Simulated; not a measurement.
## Cs₃Y: from a trial structure to a relaxed crystal

These are results of an electronic-structure code, DFT PBE, scalar-relativistic, plane waves, PAW, not measurements. Cutoff 420 eV, Γ-centred k mesh, Gaussian smearing, no spin polarisation in the final step.

Cs₃Y was placed on the Ni3Sn (D0_19) structure type (P6_3/mmc, No. 194), with Y in place of Sn, Cs in place of Ni, at a guessed volume.

```yaml
crystal:
  lattice:
    - [7.80775, 0.00000, 0.00000]
    - [-3.90388, 6.76171, 0.00000]
    - [0.00000, 0.00000, 6.26693]
  atoms:
    - { symbol: Cs, position: [0.83300, 0.66600, 0.25000] }
    - { symbol: Cs, position: [0.16700, 0.83300, 0.75000] }
    - { symbol: Cs, position: [0.33400, 0.16700, 0.25000] }
    - { symbol: Cs, position: [0.16700, 0.33400, 0.75000] }
    - { symbol: Cs, position: [0.83300, 0.16700, 0.25000] }
    - { symbol: Cs, position: [0.66600, 0.83300, 0.75000] }
    - { symbol: Y, position: [0.33333, 0.66667, 0.25000] }
    - { symbol: Y, position: [0.66667, 0.33333, 0.75000] }
```

Cell and atoms relax at zero pressure; the relaxation can't lower the symmetry of the start. After a coarse first stage the cell is made exact in the group found at 0.06 Å.

Formation energies are uncorrected and refer to the elements' standard structures at the same level.

What does it relax into?

It keeps P6_3/mmc (No. 194). The result has the Ni3Sn (D0_19) structure. Conventional cell: a = 9.544 Å, c = 7.780 Å. Cs is coordinated by 2 Cs at 4.54 Å, 4 Y at 4.69–4.77 Å and 6 Cs at 4.84–5.00 Å; around Y lie 12 Cs at 4.69–4.77 Å.

```
Cs Y
1.0
     9.54438    0.00000    0.00000
    -4.77219    8.26568    0.00000
     0.00000    0.00000    7.77966
Cs Y
6 2
Direct
  0.82537 0.65075 0.25000
  0.17463 0.82537 0.75000
  0.34925 0.17463 0.25000
  0.17463 0.34925 0.75000
  0.82537 0.17463 0.25000
  0.65075 0.82537 0.75000
  0.33333 0.66667 0.25000
  0.66667 0.33333 0.75000
```

What are its volume, energy, density and gap?

The volume per atom is 76.72 Å³ and the density is 2.64 g/cm³. The energy over the elements is 0.64 eV/atom and the gap on the 6×6×6 mesh is 0 eV (a metal).

The final run used a 6×6×6 mesh on its 8-atom cell and 0.10 eV smearing. For metals, differences of a few meV/atom aren't resolved. Symmetry constrained the relaxation, so the result can be a saddle point.

Cost: 3 runs of about 2.1 core-minutes in all, on AMD EPYC 9B45 (Zen 5) (shared hosts).